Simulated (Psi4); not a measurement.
**C3H3N (Z-propargylimine): HF/STO-3G**

What is the vertical ionisation energy of C3H3N (Z-propargylimine) at HF/STO-3G? 

Program for the calculation: Psi4 1.11.

## Step 1: The system as given

C3H3N has 7 atoms, charge 0, and is taken as a singlet. As SMILES, `[H]/N=C\C#C`. Geometry: relaxed at PBE0-D4/def2-TZVP.

Bond lengths: N2–C3 1.269 Å, C3–C4 1.430 Å, C4–C5 1.202 Å, H1–N2 1.021 Å, C3–H6 1.092 Å, C5–H7 1.065 Å. Angles: N2–C3–C4 126.0°, C3–C4–C5 179.5°, N2–C3–H6 118.1°, C4–C3–H6 115.9°, H1–N2–C3 110.5°, C4–C5–H7 179.6°.

## Step 2: Energy and forces at HF/STO-3G

c3h3n.json reads:

```json
{
 "schema_name": "qcschema_input",
 "schema_version": 1,
 "molecule": {
  "schema_name": "qcschema_molecule",
  "schema_version": 2,
  "symbols": ["H", "N", "C", "C", "C", "H", "H"],
  "geometry": [0.08122043, -3.63135441, 0.52305729, 1.08067768, -2.6737357, 1.86789979, 0.98343237, -0.31237173, 1.46317714, -0.32248176, 0.90003876, -0.56884536, -1.41421434, 1.9368181, -2.27022248, 1.9775417, 0.93934506, 2.76774957, -2.38615718, 2.84125992, -3.78279706],
  "molecular_charge": 0,
  "molecular_multiplicity": 1,
  "fix_symmetry": "c1"
 },
 "driver": "gradient",
 "model": {
  "method": "hf",
  "basis": "STO-3G"
 },
 "keywords": {
  "reference": "rhf",
  "puream": true,
  "e_convergence": 1e-09,
  "d_convergence": 1e-08,
  "scf_type": "pk",
  "scf_properties": ["MULLIKEN_CHARGES", "WIBERG_LOWDIN_INDICES", "MAYER_INDICES"]
 }
}
```

Started as:

```
$ psi4 --qcschema c3h3n.json -n 1 --memory 2200MB
```

stdout:

```text
[...]
  Running in c1 symmetry.
[...]
  Nuclear repulsion =   90.646063328634895
[...]
  Multiplicity = 1
[...]
  Nalpha       = 14
  Nbeta        = 14
[...]
    Number of basis functions: 23
[...]
   @RHF iter   1:  -167.48572657819452   -2.48975e+00   1.31505e-02 DIIS/ADIIS
[...]
   @RHF iter  12:  -167.55094872063279   -1.05160e-12   5.65623e-09 DIIS
[...]
    Orbital Energies [Eh]
    ---------------------
    Doubly Occupied:
       1A    -15.354633     2A    -11.115139     3A    -11.019702
       4A    -11.015834     5A     -1.182673     6A     -0.979562
       7A     -0.827443     8A     -0.699432     9A     -0.633718
      10A     -0.571463    11A     -0.454013    12A     -0.379780
      13A     -0.353445    14A     -0.325034
[...]
  @RHF Final Energy:  -167.55094872063279
   => Energetics <=
    Nuclear Repulsion Energy =             90.6460633286348951
    One-Electron Energy =                -406.5702833600340114
    Two-Electron Energy =                 148.3732713107663130
    Total Energy =                       -167.5509487206327890
[...]
 Multipole Moments:
 ------------------------------------------------------------------------------------
     Multipole            Electronic (a.u.)      Nuclear  (a.u.)        Total (a.u.)
 ------------------------------------------------------------------------------------
 L = 1.  Multiply by 2.5417464519 to convert [e a0] to [Debye]
 Dipole X            :         -0.0391627           -0.3256763           -0.3648390
 Dipole Y            :          0.1003417            0.2743082            0.3746499
 Dipole Z            :         -0.0682222           -0.5034779           -0.5717001
 Magnitude           :                                                    0.7747974
[...]
  Mulliken Charges: (a.u.)
   Center  Symbol    Alpha    Beta     Spin     Total
       1     H     0.41585  0.41585  0.00000  0.16830
       2     N     3.63804  3.63804  0.00000 -0.27609
       3     C     2.97093  2.97093  0.00000  0.05813
       4     C     3.02805  3.02805  0.00000 -0.05609
       5     C     3.04907  3.04907  0.00000 -0.09814
       6     H     0.45546  0.45546  0.00000  0.08909
       7     H     0.44260  0.44260  0.00000  0.11480
   Total alpha = 14.00000, Total beta = 14.00000, Total charge =  0.00000
  Mayer Bond Indices:
[...]
  -Total Gradient:
     Atom            X                  Y                   Z
    ------   -----------------  -----------------  -----------------
       1        0.015222012546     0.012254008283     0.020749190856
       2       -0.018332336158     0.008650684839    -0.027593735317
       3       -0.011584401622    -0.005261042373    -0.016260637729
       4        0.054122481788    -0.054469546546     0.084694139668
       5       -0.039942623652     0.039113653624    -0.062381362966
       6       -0.000321773237     0.000613369588    -0.000524029995
       7        0.000836640334    -0.000901127414     0.001316435483
[...]
```

The result, in JSON:

```text
{
 "driver": "gradient",
 "model": {
  "method": "hf",
  "basis": "STO-3G"
 },
 "success": true,
 "return_result": [0.015222012546396324, 0.01225400828330292, 0.020749190856417438, -0.018332336158054602, 0.008650684838751588, -0.02759373531710585, -0.011584401622112888, -0.0052610423728984, -0.016260637729433647, 0.054122481788399346, -0.05446954654616043, 0.08469413966771833, -0.03994262365185236, 0.03911365362396735, -0.062381362965943266, -0.00032177323669072, 0.0006133695875057965, -0.0005240299949334504, 0.0008366403339640227, -0.0009011274144531123, 0.0013164354831352032],
 "properties": {
  "calcinfo_nbasis": 23,
  "calcinfo_nmo": 23,
  "calcinfo_nalpha": 14,
  "calcinfo_nbeta": 14,
  "calcinfo_natom": 7,
  "nuclear_repulsion_energy": 90.6460633286349,
  "return_energy": -167.5509487206328,
  "return_gradient": [0.015222012546396324, 0.01225400828330292, 0.020749190856417438, -0.018332336158054602, 0.008650684838751588, -0.02759373531710585, -0.011584401622112888, -0.0052610423728984, -0.016260637729433647, 0.054122481788399346, -0.05446954654616043, 0.08469413966771833, -0.03994262365185236, 0.03911365362396735, -0.062381362965943266, -0.00032177323669072, 0.0006133695875057965, -0.0005240299949334504, 0.0008366403339640227, -0.0009011274144531123, 0.0013164354831352032],
  "scf_one_electron_energy": -406.570283360034,
  "scf_two_electron_energy": 148.3732713107663,
  "scf_dipole_moment": [-0.364839034656835, 0.37464986275649415, -0.571700101210863],
  "scf_total_energy": -167.5509487206328,
  "scf_total_gradient": [0.015222012546396324, 0.01225400828330292, 0.020749190856417438, -0.018332336158054602, 0.008650684838751588, -0.02759373531710585, -0.011584401622112888, -0.0052610423728984, -0.016260637729433647, 0.054122481788399346, -0.05446954654616043, 0.08469413966771833, -0.03994262365185236, 0.03911365362396735, -0.062381362965943266, -0.00032177323669072, 0.0006133695875057965, -0.0005240299949334504, 0.0008366403339640227, -0.0009011274144531123, 0.0013164354831352032],
  "scf_iterations": 12
 }
}
```

It took 3.6 s on 1 thread of AMD EPYC 7R43 (Zen 3), shared host; peak memory 0.17 GiB.

## Step 3: The doublet cation: the energy at UHF/STO-3G

c3h3n_ase.py reads:

```python
import numpy as np
from ase.calculators.psi4 import Psi4
from ase import Atoms

mol = Atoms(['H', 'N', 'C', 'C', 'C', 'H', 'H'], positions=[
    [0.042980, -1.921630, 0.276790],
    [0.571870, -1.414880, 0.988450],
    [0.520410, -0.165300, 0.774280],
    [-0.170650, 0.476280, -0.301020],
    [-0.748370, 1.024920, -1.201350],
    [1.046470, 0.497080, 1.464630],
    [-1.262700, 1.503530, -2.001770],
])
calc = Psi4(atoms=mol, method='hf', basis='STO-3G', memory='2200MB', num_threads=1, charge=1, multiplicity=2, label='c3h3n', reference='uhf')
calc.psi4.set_options({'puream': True, 'e_convergence': 1e-09, 'd_convergence': 1e-08, 'scf_type': 'pk', 'maxiter': 100})
mol.calc = calc

print(f'energy: {mol.get_potential_energy():.6f} eV')
```

Started as:

```
$ python c3h3n_ase.py
```

c3h3n.dat:

```text
[...]
  Running in c1 symmetry.
[...]
  Nuclear repulsion =   90.646063276904499
[...]
  Multiplicity = 2
[...]
  Nalpha       = 14
  Nbeta        = 13
[...]
    Number of basis functions: 23
[...]
   @UHF iter   1:  -167.16785023753999   -2.17187e+00   1.19717e-02 ADIIS/DIIS
[...]
   @UHF iter  47:  -167.28699485220295   -4.54747e-13   3.45896e-09 DIIS
[...]
   @S^2 Observed:                1.298158205E+00
[...]
    Orbital Energies [Eh]
    ---------------------
    Alpha Occupied:
       1A    -15.878953     2A    -11.469223     3A    -11.290578
       4A    -11.274180     5A     -1.605886     6A     -1.252682
       7A     -1.130536     8A     -1.038823     9A     -0.963279
      10A     -0.882151    11A     -0.873582    12A     -0.815776
      13A     -0.624601    14A     -0.610373
    Alpha Virtual:
      15A     -0.062416    16A      0.138184    17A      0.228491
      18A      0.234062    19A      0.323432    20A      0.438853
      21A      0.512905    22A      0.588242    23A      1.214686
[...]
  @UHF Final Energy:  -167.28699485220295
   => Energetics <=
    Nuclear Repulsion Energy =             90.6460632769044992
    One-Electron Energy =                -397.7156001672016146
    Two-Electron Energy =                 139.7825420380941637
    Total Energy =                       -167.2869948522029517
  UHF NO Occupations:
  HONO-2 :   12  A 1.9403672
  HONO-1 :   13  A 1.8191853
[...]
 Multipole Moments:
 ------------------------------------------------------------------------------------
     Multipole            Electronic (a.u.)      Nuclear  (a.u.)        Total (a.u.)
 ------------------------------------------------------------------------------------
 L = 1.  Multiply by 2.5417464519 to convert [e a0] to [Debye]
 Dipole X            :          0.4887797           -0.3256763            0.1631035
 Dipole Y            :         -1.0755102            0.2743082           -0.8012020
 Dipole Z            :          0.8298098           -0.5034779            0.3263320
 Magnitude           :                                                    0.8803522
[...]
```

Standard output:

```text
energy: -4552.110994 eV
```

It took 3.3 s on 1 thread of AMD EPYC 7R43 (Zen 3), shared host; peak memory 0.19 GiB.

## Step 4: Outcome

Level: HF/STO-3G.

```
                                          quantity          value
                       singlet C3H3N: total energy  -167.55095 Eh
                      singlet C3H3N: dipole moment         1.97 D
                        singlet C3H3N: HOMO energy       -8.84 eV
                        singlet C3H3N: LUMO energy        6.32 eV
                      singlet C3H3N: HOMO–LUMO gap       15.17 eV
           singlet C3H3N: largest force on an atom     5.879 eV/Å
                      doublet cation: total energy  -167.28699 Eh
doublet cation: HOMO energy (highest over α and β)      -16.35 eV
 doublet cation: LUMO energy (lowest over α and β)       -5.03 eV
                              doublet cation: ⟨S²⟩          1.298
vertical ionisation energy (to the doublet cation)       7.183 eV
```

What this shows: Removing an electron at fixed nuclei costs 7.18 eV (693 kJ/mol). The largest force (singlet C3H3N) is 5.88 eV/Å: the shape isn't a stationary point for this species at this level. −ε(HOMO) before ionisation, 8.84 eV, is 1.66 eV above this ionisation energy. In a minimal basis such a difference can be off by several eV, whatever the method. ⟨S²⟩ (doublet cation) is 1.30 where a pure doublet has 0.75: the reference is spin-contaminated.
